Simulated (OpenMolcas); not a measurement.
# C4H6O (trans-Crotonaldehyde): BHLYP/ANO-L-VDZ

Wanted: energy and gradient of C4H6O (trans-Crotonaldehyde). 

The results are computed with OpenMolcas 26.06.

10 further runs of the same task are left out: 10 set aside as unsound or not needed.

## (1) The structure to begin with

C4H6O has 11 atoms, charge 0, and is taken as a singlet. As SMILES, `C/C=C/C=O`. The coordinates come from a GFN2-xTB relaxation. This is one conformer, not always the lowest.

Bond lengths: C1–C2 1.489 Å, C2–C3 1.335 Å, C3–C4 1.456 Å, C4–O5 1.206 Å, C1–H6 1.089 Å, C1–H7 1.090 Å, C1–H8 1.086 Å, C2–H9 1.083 Å, C3–H10 1.082 Å, C4–H11 1.110 Å. Some angles: C1–C2–C3 124.2°, C2–C3–C4 122.4°, C3–C4–O5 125.3°, C1–C2–H9 116.9°, C3–C2–H9 118.9°, C2–C1–H6 110.3°, C2–C1–H7 110.2°, C2–C1–H8 111.5°, C2–C3–H10 121.3°, C4–C3–H10 116.3°.

## (2) Energy and forces at BHLYP/ANO-L-VDZ

Input file job.inp:

```
&gateway
 coord
 11
 bohr
 C     -0.77267122     0.74704653     3.14312477
 C     -0.06177515    -0.61238465     0.78406627
 C      0.22242076     0.49803732    -1.46230787
 C      0.91893602    -0.90570794    -3.72323290
 O      1.20196030    -0.00430858    -5.79641363
 H      0.59775817     2.22751467     3.55368667
 H     -2.60290876     1.66154170     2.91308841
 H     -0.86916063    -0.52944457     4.74684085
 H      0.23623466    -2.63191606     0.93269323
 H     -0.05629494     2.50927283    -1.69595361
 H      1.18550079    -2.95967016    -3.39555439
 basis = ANO-L-VDZ
 group = NoSym

&seward

&scf
 ksdft = HYB_GGA_XC_BHANDHLYP
 thresholds = 1e-07 0.0001 0.0001 0.001
 prorbitals = 0

&alaska
```

Launch:

```
export MOLCAS_MEM=1860
pymolcas job.inp > job.log
```

The log of the run:

```text
--- Start Module: gateway ---
[...]
--- Stop Module: gateway /rc=_RC_ALL_IS_WELL_ ---
[...]
      Basis functions           57
[...]
--- Start Module: scf ---
[...]
       Convergence after  11 Iterations
[...]
::    Total KS-DFT energy                            -231.0590612637
[...]
      Total spin, S                                     0.0000000000
[...]
      Total electronic charge=   38.000000
      Total            charge=   -0.000000
[...]
      Dipole Moment (debye):
      Origin of the operator (angstrom)=    0.1616   -0.0232   -0.7608
                   X= -8.3239E-01               Y= -7.5714E-01               Z=  4.5963E+00           Total=  4.7320E+00
      Quadrupole Moment (debye*angstrom):
[...]
--- Stop Module: scf /rc=_RC_ALL_IS_WELL_ ---
[...]
--- Start Module: alaska ---
[...]
 *              Molecular gradients               *
 **************************************************
  Irreducible representation: a
 ------------------------------------------------------------------------------------------
                              X                       Y                       Z
 ------------------------------------------------------------------------------------------
  C1                2.34778145989933E-04   -9.04102778497951E-04   -6.30610584706481E-04
  C2               -1.04738946276328E-03    1.51167930355722E-03    3.69663823471544E-03
  C3                9.23290162666734E-04   -4.34755612457938E-03   -1.14115202015874E-03
  C4                3.60600626191754E-03    2.51758552601649E-02   -3.72907791912447E-02
  O5               -5.13470286468065E-03   -1.73273778912622E-02    3.84595485471237E-02
  H6               -1.75764791538446E-03   -2.22662023214326E-03   -2.32837709390576E-03
  H7                3.24023531543371E-03   -1.36414448116318E-03   -1.37165676009492E-03
  H8                4.29165593324066E-04    4.59557798356158E-04   -2.70779914433916E-03
[...]
--- Stop Module: alaska /rc=_RC_ALL_IS_WELL_ ---
[...]
```

It took 23 s on 1 thread of Arm Neoverse V1, shared host; peak memory 0.39 GiB.

## (3) What came out

Level: BHLYP/ANO-L-VDZ.

```
                quantity          value
            total energy  -231.05906 Eh
           dipole moment         4.73 D
             HOMO energy       -9.15 eV
             LUMO energy       -0.80 eV
           HOMO–LUMO gap        8.35 eV
largest force on an atom     2.321 eV/Å
```

In words: The largest force is 2.32 eV/Å: the shape isn't a stationary point for this species at this level.
